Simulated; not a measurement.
Debugging vertical spin-state energies of BClHS, SMILES S[B]Cl (the DFT code, driven from Python).

Notebook, run cell by cell (the value of a cell's last expression is shown):

```python
import dft as az
```

```python
BASIS_SET = "cc-pVTZ"
XC = "hf"
```

```python
geometry_ang = [
    ("S", (0.7076, -1.0733, 0.3769)),
    ("B", (-0.4237, -0.0237, -0.802)),
    ("Cl", (-1.8495, 0.9791, -0.1455)),
]
mol = az.Crystal.molecule()
for symbol, xyz in geometry_ang:
    mol = mol.atom(symbol, xyz)
```

```python
base = mol.calculation().basis(gaussian=BASIS_SET).functional(XC)
found = {}
for unpaired in [1, 3, 5]:
    data = base.spin("collinear", total=unpaired).run().report
    s = unpaired / 2
    found[unpaired] = data["free_energy_ev"]
    print(f"2S+1 = {unpaired + 1}: E = {found[unpaired]:.5f} eV, <S^2> = {abs(data['mean_field']['state']['spin_squared']):.3f} (pure state {s * (s + 1):.2f})")
lowest = min(found, key=found.get)
for unpaired, e in found.items():
    print(f"multiplicity {unpaired + 1}: {(e - found[lowest]):.3f} eV above the lowest")
```

    Traceback (most recent call last):
      File "<cell 4>", line 4, in <module>
        data = base.spin("collinear", total=unpaired).run().report
               ~~~~~~~~~~~~~~~~~~~~~~~~~~~~~~~~~~~~~~~~~~^^
      ...
    dft.GaussianBasisError: a molecule whose nuclei and cores have a total charge of 38 cannot have a net charge of 0 together with 1 unpaired electrons

Why does it end like this?

The fault: an atom is missing. Mended:

```diff
--- before
+++ after
@@
     ("Cl", (-1.8495, 0.9791, -0.1455)),
+    ("H", (1.6211, 0.0576, 0.5503)),
 ]
```

The cells in order, each with its output:

(earlier cells as before)

**Cell 3**
```python
geometry_ang = [
    ("S", (0.7076, -1.0733, 0.3769)),
    ("B", (-0.4237, -0.0237, -0.802)),
    ("Cl", (-1.8495, 0.9791, -0.1455)),
    ("H", (1.6211, 0.0576, 0.5503)),
]
mol = az.Crystal.molecule()
for symbol, xyz in geometry_ang:
    mol = mol.atom(symbol, xyz)
```

**Cell 4**
```python
base = mol.calculation().basis(gaussian=BASIS_SET).functional(XC)
found = {}
for unpaired in [1, 3, 5]:
    data = base.spin("collinear", total=unpaired).run().report
    s = unpaired / 2
    found[unpaired] = data["free_energy_ev"]
    print(f"2S+1 = {unpaired + 1}: E = {found[unpaired]:.5f} eV, <S^2> = {abs(data['mean_field']['state']['spin_squared']):.3f} (pure state {s * (s + 1):.2f})")
lowest = min(found, key=found.get)
for unpaired, e in found.items():
    print(f"multiplicity {unpaired + 1}: {(e - found[lowest]):.3f} eV above the lowest")
```
Output:
```text
2S+1 = 2: E = -24009.05136 eV, <S^2> = 0.759 (pure state 0.75)
2S+1 = 4: E = -24006.09630 eV, <S^2> = 3.770 (pure state 3.75)
2S+1 = 6: E = -23999.78567 eV, <S^2> = 8.781 (pure state 8.75)
multiplicity 2: 0.000 eV above the lowest
multiplicity 4: 2.955 eV above the lowest
multiplicity 6: 9.266 eV above the lowest
```

Caveats:
- Total energies depend on the basis set; only differences at equal settings carry meaning.
- The geometry is a force-field or estimated start, not a minimum of this method, and the basis set is short of its limit. All parts are taken at fixed geometry, without zero-point energy.
- Hartree-Fock leaves correlation out, so it favours high-spin states too much.
- The whole script took 19 s on 1 thread of Arm Neoverse V1, on a shared host, peak memory 0.38 GiB.
